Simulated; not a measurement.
Bulk modulus (GPa) of solids drawn from the class of oxides, at two levels: PBE (PAW), and PBE-D3(BJ) (PAW).

```json
[
 {"solid": "rock-salt CaO", "PBE": "105", "PBE-D3(BJ)": "112", "shift (%)": "+6.7"},
 {"solid": "SiO₂ (P4₁2₁2, No. 92)", "PBE": "15.6", "PBE-D3(BJ)": "17.4", "shift (%)": "+11.5"},
 {"solid": "rutile PbO₂", "PBE": "106", "PBE-D3(BJ)": "116", "shift (%)": "+9.4"},
 {"solid": "corundum Cr₂O₃", "PBE": "206", "PBE-D3(BJ)": "213", "shift (%)": "+3.4"},
 {"solid": "cubic perovskite BaZrO₃", "PBE": "150", "PBE-D3(BJ)": "155", "shift (%)": "+3.3"},
 {"solid": "cubic perovskite KTaO₃", "PBE": "188", "PBE-D3(BJ)": "195", "shift (%)": "+3.7"},
 {"solid": "rock-salt MgO", "PBE": "149", "PBE-D3(BJ)": "159", "shift (%)": "+6.7"},
 {"solid": "A-type hexagonal La₂O₃", "PBE": "109", "PBE-D3(BJ)": "113", "shift (%)": "+3.7"},
 {"solid": "anatase TiO₂ (metastable phase)", "PBE": "173", "PBE-D3(BJ)": "174", "shift (%)": "+0.6"},
 {"solid": "hematite (α-Fe2O3)", "PBE": "170", "PBE-D3(BJ)": "174", "shift (%)": "+2.4"}
]
```

The shifts run from +0.6 % to +11.5 %, with a median of +3.7 %.

Of 10 rows, PBE-D3(BJ) is the larger in 10 and the smaller in 0.

Database compounds that came out metallic weren't drawn.

The program's runs of these crystals have no spin polarisation, but for corundum Cr2O3, hematite (α-Fe2O3).

Density-functional runs with spin start from opposed moments for corundum Cr2O3, opposed moments for hematite (α-Fe2O3).

Spin–orbit coupling is left out, also for the solids with elements from indium on (rutile PbO2, cubic perovskite BaZrO3, cubic perovskite KTaO3, A-type hexagonal La2O3); its size isn't shown.

In the program's fits of the non-cubic solids, shape and atoms are relaxed at each volume.

Each level is taken at its own relaxed cell. The program's density-functional and Hartree–Fock values are scalar-relativistic unless marked +SOC, with PAW data made under PBE.
